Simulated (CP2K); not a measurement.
# CH3FO (SMILES OCF) at PM6

What is the vertical electron affinity of CH3FO at PM6? 

Program for the calculation: CP2K 2026.2.

3 further runs of the same task are left out: 1 that didn't finish, 2 set aside as unsound or not needed.

## Step 1: Starting point

CH3FO has 6 atoms, charge 0, and is taken as a singlet. As SMILES, `OCF`. Geometry: relaxed at PBE0-D4/def2-TZVP. This is one conformer, not always the lowest.

Bond lengths: O1–C2 1.370 Å, C2–F3 1.381 Å, O1–H4 0.962 Å, C2–H5 1.096 Å, C2–H6 1.091 Å. Angles: O1–C2–F3 111.1°, O1–C2–H5 112.9°, O1–C2–H6 107.4°, F3–C2–H5 106.3°, F3–C2–H6 107.8°, C2–O1–H4 109.3°, H5–C2–H6 111.3°.

## Step 2: Energy and forces at PM6

Input file mol.inp:

```
&global
  project_name mol
  run_type ENERGY_FORCE
  print_level MEDIUM
&end global

&force_eval
  method QS
  &dft
    charge 0
    multiplicity 1
    &qs
      method PM6
      eps_default 1.0E-10
      &se
        &coulomb
          cutoff [angstrom] 50
          rc_range [angstrom] 0
        &end coulomb
        &exchange
          cutoff [angstrom] 50
          rc_range [angstrom] 0
        &end exchange
      &end se
    &end qs
    &poisson
      periodic NONE
      poisson_solver ANALYTIC
    &end poisson
    &scf
      scf_guess ATOMIC
      eps_scf 1.0E-06
      max_scf 100
      &diagonalization
        algorithm STANDARD
      &end diagonalization
      &mixing
        method DIRECT_P_MIXING
        alpha 0.4
      &end mixing
    &end scf
    &print
      &moments
        periodic F
        reference COM
        max_moment 1
      &end moments
      &mo ON
        energies T
        occupation_numbers T
        ndigits 6
        &each
          qs_scf 0
        &end each
        add_last NUMERIC
      &end mo
      &hirshfeld OFF
      &end hirshfeld
    &end print
  &end dft
  &subsys
    &cell
      abc [angstrom] 14.1 14.1 14.4
      periodic NONE
    &end cell
    &coord
      O     -0.794000    -0.697200    -0.247400
      C      0.250200     0.049000     0.230800
      F     -0.094100     1.383200     0.323800
      H     -0.928700    -0.495100    -1.178000
      H      1.136800     0.004900    -0.412500
      H      0.472100    -0.308800     1.237300
    &end coord
    &topology
      &center_coordinates
      &end center_coordinates
    &end topology
  &end subsys
  &print
    &forces ON
    &end forces
  &end print
&end force_eval
```

Started as:

```console
$ OMP_NUM_THREADS=1 cp2k.psmp mol.inp > mol.out
```

Log:

```text
CP2K| version string:                                       CP2K version 2026.2
[...]
 GLOBAL| Method name                                                        CP2K
[...]
 GLOBAL| Run type                                                   ENERGY_FORCE
[...]
                             - Atoms:                                          6
[...]
                             - Spherical basis functions:                     15
[...]
 Number of electrons:                                                         20
[...]
     1 P_Mix/Diag. 0.40E+00    0.0     0.73931960       -30.0841588353 -3.01E+01
[...]
    17 DIIS/Diag.  0.33E-06    0.0     0.00000087       -34.0354566602 -2.27E-11
  *** SCF run converged in    17 steps ***
  Core-core repulsion energy [eV]:                           1063.44609042329535
  Core Hamiltonian energy [eV]:                             -1550.44668360745527
  Two-electron integral energy [eV]:                         -878.30256546169210
  Electronic energy [eV]:                                   -1989.59796633830115
  Total energy [eV]:                                         -926.15187591500603
  Atomic reference energy [eV]:                               921.81768667050221
  Heat of formation [kcal/mol]:                               -99.94878630430499
[...]
 SE_DIPOLE| Moment [Debye]         -1.47058249       0.64105540       1.10714549
 SE_DIPOLE| Derivative [a.u.]       0.00000000       0.00000000       0.00000000
 ENERGY| Total FORCE_EVAL ( QS ) energy [hartree]            -34.035456660242914
 FORCES| Atomic forces [hartree/bohr]
 FORCES|   Atom     x               y               z               |f|
 FORCES|      1 -1.44965058E-02 -9.27551608E-04 -7.85511445E-04   1.45473729E-02
 FORCES|      2  2.83189221E-02  1.72167801E-02  1.40855656E-02   3.60108598E-02
 FORCES|      3 -6.89223902E-03 -1.13683604E-02 -4.00011271E-03   1.38832085E-02
 FORCES|      4 -1.01140515E-02 -2.41899957E-03 -1.36485488E-02   1.71589184E-02
 FORCES|      5  4.91537992E-03  5.23699862E-04 -5.44244931E-03   7.35224291E-03
 FORCES|      6 -1.73150573E-03 -3.02556847E-03  9.79105664E-03   1.03931211E-02
 FORCES| Sum     6.93889390E-17  4.71844785E-16  1.11022302E-16
 FORCES| Total atomic force                                       4.89671602E-16
[...]
```

Run time: 0.26 s. Hardware: 1 thread of Arm Neoverse V1, shared host.

## Step 3: The doublet anion

Input file qs.inp:

```
&GLOBAL
 PROJECT qs
 RUN_TYPE ENERGY_FORCE
 PRINT_LEVEL MEDIUM
&END

&FORCE_EVAL
 METHOD QS
 &DFT
  CHARGE -1
  MULTIPLICITY 2
  LSD T
  &QS
   METHOD PM6
   EPS_DEFAULT 1.0E-10
   &SE
    &COULOMB
     CUTOFF [angstrom] 50
     RC_RANGE [angstrom] 0
    &END
    &EXCHANGE
     CUTOFF [angstrom] 50
     RC_RANGE [angstrom] 0
    &END
   &END
  &END
  &POISSON
   PERIODIC NONE
   POISSON_SOLVER ANALYTIC
  &END
  # self-consistent field
  &SCF
   SCF_GUESS ATOMIC
   EPS_SCF 1.0E-06
   MAX_SCF 40
   &OT ON
    MINIMIZER DIIS
    PRECONDITIONER FULL_ALL
   &END
   &OUTER_SCF
    EPS_SCF 1.0E-06
    MAX_SCF 10
   &END
  &END
  &PRINT
   &MOMENTS
    PERIODIC F
    REFERENCE COM
    MAX_MOMENT 1
   &END
   &MO_CUBES
    NLUMO 5
    NHOMO -1
    WRITE_CUBE F
   &END
   &HIRSHFELD OFF
   &END
  &END
 &END
 &SUBSYS
  &CELL
   ABC [angstrom] 14.1 14.1 14.4
   PERIODIC NONE
  &END
  &COORD
   O     -0.794000    -0.697200    -0.247400
   C      0.250200     0.049000     0.230800
   F     -0.094100     1.383200     0.323800
   H     -0.928700    -0.495100    -1.178000
   H      1.136800     0.004900    -0.412500
   H      0.472100    -0.308800     1.237300
  &END
  &TOPOLOGY
   &CENTER_COORDINATES
   &END
  &END
 &END
 &PRINT
  &FORCES ON
  &END
 &END
&END
```

Started as:

```console
$ OMP_NUM_THREADS=1 cp2k.psmp -i qs.inp > qs.out 2>&1
```

Log:

```text
CP2K| version string:                                       CP2K version 2026.2
[...]
 GLOBAL| Method name                                                        CP2K
[...]
 GLOBAL| Run type                                                   ENERGY_FORCE
[...]
                             - Atoms:                                          6
[...]
                             - Spherical basis functions:                     15
[...]
 Number of electrons:                                                         11
[...]
     1 OT DIIS     0.15E+00    0.0     0.24618543       -30.7748112446 -3.08E+01
[...]
    16 OT DIIS     0.15E+00    0.0     0.00000046       -33.9680032588 -3.13E-10
  *** SCF run converged in    16 steps ***
  Core-core repulsion energy [eV]:                           1063.44609042329535
  Core Hamiltonian energy [eV]:                             -1592.80805932048224
  Two-electron integral energy [eV]:                         -789.90881323530004
  Electronic energy [eV]:                                   -1987.76246593813244
  Total energy [eV]:                                         -924.31637551483698
  Atomic reference energy [eV]:                               921.81768667050221
  Heat of formation [kcal/mol]:                               -57.62113817712526
[...]
 SE_DIPOLE| Moment [Debye]         -1.66333071      -1.26828105       0.20240288
 SE_DIPOLE| Derivative [a.u.]       0.00000000       0.00000000       0.00000000
 *** WARNING in qs_scf_post_se.F:140 :: Printing of MO cube files not ***
 *** implemented for Semi-Empirical method.                           ***
 ENERGY| Total FORCE_EVAL ( QS ) energy [hartree]            -33.968003258769500
 FORCES| Atomic forces [hartree/bohr]
 FORCES|   Atom     x               y               z               |f|
 FORCES|      1 -6.62409446E-02 -4.24471698E-02 -3.41776976E-02   8.57772695E-02
 FORCES|      2  8.20284946E-02  2.27999592E-02  4.66825177E-02   9.70967019E-02
 FORCES|      3 -2.81965802E-03  2.22183119E-02  3.31944752E-03   2.26411702E-02
 FORCES|      4 -2.14326928E-02 -1.17303547E-02 -2.17287817E-02   3.26971175E-02
 FORCES|      5  4.84750313E-03  4.94340497E-03  9.90826081E-04   6.99408862E-03
 FORCES|      6  3.61729766E-03  4.21584838E-03  4.91368799E-03   7.41637038E-03
 FORCES| Sum     1.94289029E-16  1.52655666E-16 -2.22044605E-16
 FORCES| Total atomic force                                       3.32198413E-16
[...]
```

Wall time 1.1 s (1 thread of Arm Neoverse V1, shared host).

## Step 4: Summary of results

At PM6:

| quantity | value |
| --- | --- |
| singlet CH3FO: total energy | -34.03546 Eh |
| singlet CH3FO: dipole moment | 1.95 D |
| singlet CH3FO: HOMO energy | -11.75 eV |
| singlet CH3FO: heat of formation at this unrelaxed shape | -99.9 kcal/mol |
| singlet CH3FO: largest force on an atom | 1.852 eV/Å |
| doublet anion: total energy | -33.96800 Eh |
| doublet anion: heat of formation at this unrelaxed shape | -57.6 kcal/mol |
| doublet anion: largest force on an atom | 4.993 eV/Å |
| vertical electron affinity (to the doublet anion) | -1.836 eV |

**Reading.** The anion lies 1.84 eV (177 kJ/mol) above the neutral: the electron isn't bound at this level. The largest force (singlet CH3FO) is 1.85 eV/Å: the shape isn't a stationary point for this species at this level.
